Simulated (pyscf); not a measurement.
Elementary routes open to •O–PH–OH (SMILES [O]PO) + H₂ (SMILES [H][H]) in the gas phase (doublet surface):
A. HO–P•–OH (SMILES O[P]O) + H₂ (SMILES [H][H]) (H–P, H–H broken; H–O, H–H formed)
B. HO–PH–OH (SMILES OPO) + H• (SMILES [H]) (H–H broken; H–O formed)

PySCF, gas phase, ωB97X-D3(BJ)/def2-SVP geometries.

Problem. Rank the routes by free-energy barrier at 600 K, lowest first, for ωB97M-D3(BJ)/def2-TZVP energies (ideal gas, 1 atm, RRHO with modes under 100 cm⁻¹ raised to 100, one conformer, R ln 2 for chiral ones without a mode under 150 cm⁻¹).

Solution. B (45.2 kcal/mol), A (60.8 kcal/mol)

Route B is the fastest of these, ahead of the next by 15.5 kcal/mol. The most stable products are those of A (ΔG = -5.2 kcal/mol), whose barrier is 15.5 kcal/mol higher: the kinetic and the thermodynamic product differ. At 1200 K B is still the fastest. Only these routes are compared; each barrier is that of the saddle found, and lower ones may exist.
